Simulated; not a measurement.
Molecular dynamics of BH3N

The input (input.yaml):

```yaml
crystal:
  periodic: [false, false, false]
  atoms:
    - { symbol: B, position_ang: [-0.248609, -0.598678, 0.149854] }
    - { symbol: "N", position_ang: [0.415531, 0.475185, -0.268469] }
    - { symbol: H, position_ang: [-0.424573, -1.359473, 1.051937] }
    - { symbol: H, position_ang: [-0.582919, 0.07915, -0.973778] }
    - { symbol: H, position_ang: [0.89037, 1.330016, -0.001044] }
magnetization:
  spin_polarized: true
  initial_magnetization: 1
basis:
  gaussian: { orbitals: def2-TZVP }
hamiltonian:
  xc: pbe0
  dispersion: d4
md:
  timestep: 0.5
  n_steps: 200
  ensemble: nve
  temperature: 300.0
  initial_velocities: maxwell_boltzmann
  seed: 12372
```

Command:

```bash
$ dft run input.yaml --threads 2 --pin off --max-ram 3072MiB --backend cpu --events-out ev --progress --plain --runs-dir out
```

It starts at the highest image of a converged band, a first-order saddle point between two minima.

Output, in part (step lines, the closing report, with atoms numbered from 0):

```
md step     0: t =     0.00 fs  T =   300.0 K  F+E_penalty+E_count = -2210.10603723 eV  E_kin = 0.116334 eV  conserved = -2209.98970323 eV  (28 SCF iters)
md step     1: t =     0.50 fs  T =   290.1 K  F+E_penalty+E_count = -2210.10208359 eV  E_kin = 0.112488 eV  conserved = -2209.98959570 eV  (34 SCF iters)
md step     2: t =     1.00 fs  T =   263.7 K  F+E_penalty+E_count = -2210.09164689 eV  E_kin = 0.102277 eV  conserved = -2209.98937033 eV  (35 SCF iters)
md step     3: t =     1.50 fs  T =   229.7 K  F+E_penalty+E_count = -2210.07816941 eV  E_kin = 0.089080 eV  conserved = -2209.98908956 eV  (35 SCF iters)
md step     4: t =     2.00 fs  T =   199.0 K  F+E_penalty+E_count = -2210.06600606 eV  E_kin = 0.077184 eV  conserved = -2209.98882182 eV  (35 SCF iters)
md step     5: t =     2.50 fs  T =   182.4 K  F+E_penalty+E_count = -2210.05935522 eV  E_kin = 0.070738 eV  conserved = -2209.98861728 eV  (35 SCF iters)
md step     6: t =     3.00 fs  T =   188.2 K  F+E_penalty+E_count = -2210.06147160 eV  E_kin = 0.072982 eV  conserved = -2209.98848932 eV  (35 SCF iters)
md step     7: t =     3.50 fs  T =   221.8 K  F+E_penalty+E_count = -2210.07444264 eV  E_kin = 0.086027 eV  conserved = -2209.98841515 eV  (34 SCF iters)
[... lines left out ...]
Total energy: -2211.36111575 eV, -81.2660220895 hartree
Atom 0 at    -0.301661    -0.729320     0.256995 Å, force     1.871443     3.308907    -2.339058 eV/Å
Atom 1 at     0.379122     0.521444    -0.357341 Å, force    -2.340817    -3.245982    -0.414777 eV/Å
Atom 2 at    -0.239767    -1.249168     1.351280 Å, force     0.168495     0.667807    -0.271751 eV/Å
Atom 3 at     0.327348     0.867717    -1.366050 Å, force    -0.314067    -1.266855     2.142139 eV/Å
Atom 4 at     0.870179     1.189364     0.177824 Å, force     0.614946     0.536124     0.883447 eV/Å
Dipole moment:     0.181636     0.339990    -0.037581 e Å
```

The steps, from the saved trajectory:

| time (fs) | T (K) | potential energy less start (eV) | conserved less start (meV/atom) |
| --- | --- | --- | --- |
| 0 | 300 | 0.000 | 0.00 |
| 3 | 188 | 0.045 | 0.24 |
| 6 | 919 | -0.238 | 0.30 |
| 9 | 2814 | -0.975 | -0.02 |
| 12 | 4260 | -1.540 | -0.87 |
| 15 | 2951 | -1.027 | 0.22 |
| 18 | 3467 | -1.233 | -0.97 |
| 21 | 3091 | -1.085 | -0.58 |
| 24 | 2071 | -0.685 | 0.27 |
| 27 | 2291 | -0.776 | -0.70 |
| 30 | 1827 | -0.591 | 0.29 |
| 33 | 2518 | -0.860 | -0.01 |
| 36 | 3537 | -1.256 | -0.17 |
| 39 | 3771 | -1.344 | 0.34 |
| 42 | 3292 | -1.163 | -0.48 |
| 45 | 1922 | -0.628 | 0.24 |
| 48 | 2011 | -0.666 | -0.52 |
| 51 | 2720 | -0.943 | -0.99 |
| 54 | 2030 | -0.671 | 0.01 |
| 57 | 1362 | -0.415 | -0.70 |
| 60 | 940 | -0.249 | -0.14 |
| 63 | 2642 | -0.910 | -0.34 |
| 66 | 3888 | -1.396 | -0.91 |
| 69 | 3025 | -1.056 | 0.01 |
| 72 | 2648 | -0.911 | -0.12 |
| 75 | 2411 | -0.819 | -0.09 |
| 78 | 2278 | -0.766 | 0.13 |
| 81 | 2829 | -0.984 | -0.61 |
| 84 | 2438 | -0.829 | 0.00 |
| 87 | 2772 | -0.961 | -0.47 |
| 90 | 2592 | -0.891 | -0.45 |
| 93 | 2087 | -0.693 | -0.01 |
| 96 | 2226 | -0.748 | -0.12 |
| 99 | 3443 | -1.223 | -0.91 |

The run went to its last step. The conserved energy stayed within 1.1 meV per atom of its start (net change -0.61 meV per atom), so the integration is sound. The kinetic energy rose, since the run started high on the potential surface and went downhill. A run of 0.1 ps of so small a system gives no equilibrium averages.

Between its relaxed ends the band would form N2–H4 and break B1–H4. These pairs go: N2–H4 1.28 → 1.07 Å, B1–H4 1.35 → 2.36 Å. In the last frame they stand as after the step (other bonds may differ from the relaxed reactants and products). It ends as one piece, BH3N. Pairs count as bonded within 1.25 times the sum of covalent radii (0.12 Å more for H–H).

Last frame:

```xyz
5
Properties=species:S:1:pos:R:3
B -0.302 -0.729 0.257
N 0.379 0.521 -0.357
H -0.240 -1.249 1.351
H 0.327 0.868 -1.366
H 0.870 1.189 0.178
```

Time of the run: 2.3 min on 2 threads of AMD EPYC 7R13 Processor (Zen 3) (shared host), peak memory 0.15 GiB.
